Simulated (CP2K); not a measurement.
# C2H4Al− (SMILES C#[C][AlH3-]) at GFN2-xTB

Aim: the energy difference between two shapes of C2H4Al− at GFN2-xTB, from 2 runs. 

The results are computed with CP2K 2026.2.

2 further runs of the same task are left out: 1 that didn't finish, 1 set aside as unsound or not needed.

**1. The system as given**

The species is C2H4Al− (7 atoms), meant as a singlet with charge -1. As SMILES, `C#[C][AlH3-]`. Geometry: a GFN2-xTB relaxation, a rough one for these elements and not checked as a minimum.

Bond lengths: C1–C2 1.212 Å, C2–Al3 2.015 Å, C1–H4 1.062 Å, Al3–H5 1.624 Å, Al3–H6 1.624 Å, Al3–H7 1.624 Å. Angles: C1–C2–Al3 179.0°, C2–C1–H4 179.4°, C2–Al3–H5 109.9°, C2–Al3–H6 109.8°, C2–Al3–H7 109.8°, H5–Al3–H6 109.1°, H5–Al3–H7 109.2°, H6–Al3–H7 109.1°.

**2. Energy and gradient at GFN2-xTB**

File molecule.xyz:

```xyz
7

C     -0.916000    -1.890510     0.036740
C     -0.396540    -0.796130     0.007040
Al     0.491510     1.012710    -0.020910
H     -1.380740    -2.845310     0.060780
H      0.284440     1.706620    -1.474090
H     -0.163180     1.963600     1.120790
H      2.080500     0.849040     0.269660
```

File calc.inp:

```
&GLOBAL
   PROJECT_NAME calc
   RUN_TYPE ENERGY_FORCE
   PRINT_LEVEL MEDIUM
&END GLOBAL

&FORCE_EVAL
   METHOD Quickstep
   &DFT
      CHARGE -1
      &QS
         METHOD XTB
         EPS_DEFAULT 1.0E-10
         &XTB
            GFN_TYPE TBLITE
            &TBLITE
               METHOD GFN2
            &END TBLITE
            CHECK_ATOMIC_CHARGES F
         &END XTB
      &END QS
      ! cluster boundary conditions
      &POISSON
         PERIODIC NONE
         POISSON_SOLVER ANALYTIC
      &END POISSON
      &SCF
         SCF_GUESS ATOMIC
         EPS_SCF 1.0E-06
         MAX_SCF 150
         ADDED_MOS 8
         &DIAGONALIZATION
            ALGORITHM STANDARD
         &END DIAGONALIZATION
         &MIXING
            METHOD DIRECT_P_MIXING
            ALPHA 0.4
         &END MIXING
         &SMEAR ON
            METHOD FERMI_DIRAC
            ELECTRONIC_TEMPERATURE [K] 300
         &END SMEAR
      &END SCF
      ! extra output
      &PRINT
         &MOMENTS
            PERIODIC F
            REFERENCE COM
            MAX_MOMENT 1
         &END MOMENTS
         &MO ON
            ENERGIES T
            OCCUPATION_NUMBERS T
            NDIGITS 6
            &EACH
               QS_SCF 0
            &END EACH
            ADD_LAST NUMERIC
         &END MO
         &HIRSHFELD OFF
         &END HIRSHFELD
      &END PRINT
   &END DFT
   ! atoms, cell and kinds
   &SUBSYS
      &CELL
         ABC 15.5 16.8 14.6
         PERIODIC NONE
      &END CELL
      &TOPOLOGY
         COORD_FILE_NAME molecule.xyz
         COORD_FILE_FORMAT XYZ
         &CENTER_COORDINATES
         &END CENTER_COORDINATES
      &END TOPOLOGY
   &END SUBSYS
   ! extra output
   &PRINT
      &FORCES ON
      &END FORCES
   &END PRINT
&END FORCE_EVAL
```

Command:

```console
$ OMP_NUM_THREADS=1 cp2k.psmp -i calc.inp -o calc.out
```

What it wrote, shortened:

```text
CP2K| version string:                                       CP2K version 2026.2
[...]
 GLOBAL| Method name                                                        CP2K
[...]
 GLOBAL| Run type                                                   ENERGY_FORCE
[...]
                             - Atoms:                                          7
[...]
                             - Spherical basis functions:                     21
[...]
 Number of electrons:                                                         16
[...]
  *** SCF run converged in    13 steps ***
[...]
  Fermi energy:                                                -0.04126325380201
[...]
 TB_DIPOLE| Moment [Debye]         -1.78079103      -3.64201619       0.05780497
 TB_DIPOLE| Derivative [a.u.]       0.00000000       0.00000000       0.00000000
[...]
 ENERGY| Total FORCE_EVAL ( QS ) energy [hartree]             -7.544847184778517
 FORCES| Atomic forces [hartree/bohr]
 FORCES|   Atom     x               y               z               |f|
 FORCES|      1 -3.27395608E-04  1.50085120E-04 -3.04739223E-05   3.61444445E-04
 FORCES|      2  2.06535343E-04 -7.75990066E-05  7.74052739E-05   2.33816232E-04
 FORCES|      3 -9.18261113E-05 -3.14647878E-05 -3.35919877E-05   1.02715574E-04
 FORCES|      4  1.59843506E-04 -6.45671440E-05 -1.59296917E-05   1.73126017E-04
 FORCES|      5  2.66925721E-05 -1.94322098E-06  1.51864850E-05   3.07717214E-05
 FORCES|      6  3.08812746E-05  4.70726507E-06 -6.34319459E-06   3.18755013E-05
 FORCES|      7 -4.73097743E-06  2.07817746E-05 -6.25296265E-06   2.22117952E-05
 FORCES| Sum    -1.13197483E-16 -3.48570998E-17  8.81253078E-18
 FORCES| Total atomic force                                       1.18770149E-16
[...]
```

Run time: 0.47 s. Hardware: 1 thread of Arm Neoverse N1, shared host; peak memory 0.14 GiB.

**3. The distorted shape, same level**

File molecule.xyz:

```xyz
7

C     -0.958236    -1.888045    -0.021482
C     -0.352427    -0.767194    -0.001405
Al     0.559136     0.991636    -0.040047
H     -1.300695    -2.888722     0.050891
H      0.259744     1.700207    -1.447992
H     -0.193119     1.949298     1.157263
H      2.066581     0.865849     0.225286
```

File calc.inp:

```
&GLOBAL
  PROJECT calc
  RUN_TYPE ENERGY_FORCE
  PRINT_LEVEL MEDIUM
&END GLOBAL

&FORCE_EVAL
  METHOD QS
  &DFT
    CHARGE -1
    MULTIPLICITY 1
    &QS
      METHOD XTB
      EPS_DEFAULT 1.0E-10
      &XTB
        GFN_TYPE TBLITE
        &TBLITE
          METHOD GFN2
        &END TBLITE
        CHECK_ATOMIC_CHARGES F
      &END XTB
    &END QS
    &POISSON
      PERIODIC NONE
      POISSON_SOLVER ANALYTIC
    &END POISSON
    &SCF
      SCF_GUESS ATOMIC
      EPS_SCF 1.0E-06
      MAX_SCF 150
      ADDED_MOS 8
      &DIAGONALIZATION
        ALGORITHM STANDARD
      &END DIAGONALIZATION
      &MIXING
        METHOD DIRECT_P_MIXING
        ALPHA 0.4
      &END MIXING
      &SMEAR ON
        METHOD FERMI_DIRAC
        ELECTRONIC_TEMPERATURE [K] 300
      &END SMEAR
    &END SCF
    &PRINT
      &MOMENTS
        PERIODIC F
        REFERENCE COM
        MAX_MOMENT 1
      &END MOMENTS
      &MO ON
        ENERGIES T
        OCCUPATION_NUMBERS T
        NDIGITS 6
        &EACH
          QS_SCF 0
        &END EACH
        ADD_LAST NUMERIC
      &END MO
      &HIRSHFELD OFF
      &END HIRSHFELD
    &END PRINT
  &END DFT
  &SUBSYS
    &CELL
      ABC [angstrom] 15.4 16.8 14.6
      PERIODIC NONE
    &END CELL
    &TOPOLOGY
      COORD_FILE_NAME molecule.xyz
      COORD_FILE_FORMAT XYZ
      &CENTER_COORDINATES
      &END CENTER_COORDINATES
    &END TOPOLOGY
  &END SUBSYS
  &PRINT
    &FORCES ON
    &END FORCES
  &END PRINT
&END FORCE_EVAL
```

Command:

```console
$ OMP_NUM_THREADS=1 cp2k.psmp -i calc.inp > calc.out 2>&1
```

What it wrote, shortened:

```text
CP2K| version string:                                       CP2K version 2026.2
[...]
 GLOBAL| Method name                                                        CP2K
[...]
 GLOBAL| Run type                                                   ENERGY_FORCE
[...]
                             - Atoms:                                          7
[...]
                             - Spherical basis functions:                     21
[...]
 Number of electrons:                                                         16
[...]
  *** SCF run converged in    14 steps ***
[...]
  Fermi energy:                                                -0.05882380688525
[...]
 TB_DIPOLE| Moment [Debye]         -1.04542433      -3.91663996      -0.22440858
 TB_DIPOLE| Derivative [a.u.]       0.00000000       0.00000000       0.00000000
[...]
 ENERGY| Total FORCE_EVAL ( QS ) energy [hartree]             -7.535017048106461
 FORCES| Atomic forces [hartree/bohr]
 FORCES|   Atom     x               y               z               |f|
 FORCES|      1  5.32300321E-02  8.59801778E-02  4.22610046E-03   1.01212090E-01
 FORCES|      2 -5.01716541E-02 -9.52860778E-02 -2.59099171E-03   1.07718823E-01
 FORCES|      3 -2.27873639E-02  1.17017566E-02  5.55604066E-03   2.62119180E-02
 FORCES|      4 -3.49775853E-03  1.66866096E-03 -1.54175322E-03   4.17082091E-03
 FORCES|      5  2.28260144E-03  1.16818796E-03 -3.25243629E-03   4.14165115E-03
 FORCES|      6  6.13714895E-03 -4.03083075E-03 -4.69855537E-03   8.71714496E-03
 FORCES|      7  1.48069940E-02 -1.20187476E-03  2.30159546E-03   1.50329277E-02
 FORCES| Sum     2.25514052E-16 -7.76288755E-17 -1.21430643E-17
 FORCES| Total atomic force                                       2.38810142E-16
[...]
```

It took 0.44 s on 1 thread of Arm Neoverse N1, shared host; peak memory 0.14 GiB.

**4. Outcome**

At GFN2-xTB:

```
                                 quantity        value
                first shape: total energy  -7.54485 Eh
                 first shape: HOMO energy     -5.39 eV
                 first shape: LUMO energy     -0.21 eV
               first shape: HOMO–LUMO gap      5.18 eV
    first shape: largest force on an atom   0.019 eV/Å
            distorted shape: total energy  -7.53502 Eh
             distorted shape: HOMO energy     -5.25 eV
             distorted shape: LUMO energy     -0.70 eV
           distorted shape: HOMO–LUMO gap      4.55 eV
distorted shape: largest force on an atom   5.539 eV/Å
   energy change with the atoms displaced     0.267 eV
```

In words: With the atoms displaced the energy rises by 0.27 eV (25.8 kJ/mol).
